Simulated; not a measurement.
Isolated molecules relaxed with PBE0-D4/def2-TZVP; ΔE leaves out vibrations. CCSD(T)/CBS is the MP2 limit (def2-TZVPP, def2-QZVPP) plus CCSD(T) − MP2 in def2-TZVPP, frozen cores. This one scheme is used for every species. Functionals use def2-TZVPP. B3LYP here is the variant with VWN-RPA as its local correlation; programs differ in this. Each species was taken in one conformer, which may not be the lowest.

Reaction (formal exchange of groups at a C–N bond): `NC(O)(F)CO` + CH₄ → `CC(O)(F)CO` + NH₃

Question: Is it downhill or uphill in electronic energy at CCSD(T)/CBS, and by how much? (An estimate is asked.)

Answer: The calculation gave: Uphill: ΔE = +3.4 kJ/mol.

Question: What do these levels give: B3LYP-D4, ωB97X-V, ωB97M-V, B2PLYP, PBE0, CCSD(T)/def2-TZVPP? (An estimate is asked.)

Answer: Computed: B3LYP-D4 9.1, ωB97X-V 9.1, ωB97M-V 8.6, B2PLYP 8.5, PBE0 10.0, CCSD(T)/def2-TZVPP 6.6 kJ/mol.

Largest T1 diagnostic among the species: 0.011.

In def2-TZVPP, CCSD(T) changes the Hartree–Fock value by −4.9 kJ/mol (the triples alone add +0.2 kJ/mol) and MP2 changes it by −6.0 kJ/mol.

Wall-clock times of runs on species here: MP2/def2-QZVPP single point (2 runs), 6.5 to 28 s each. They ran on 2 to 4 threads of AMD EPYC 7R13 or Arm Neoverse V2, plus one NVIDIA H100 GPU for one of the runs. Shared hosts and GPUs; development build.
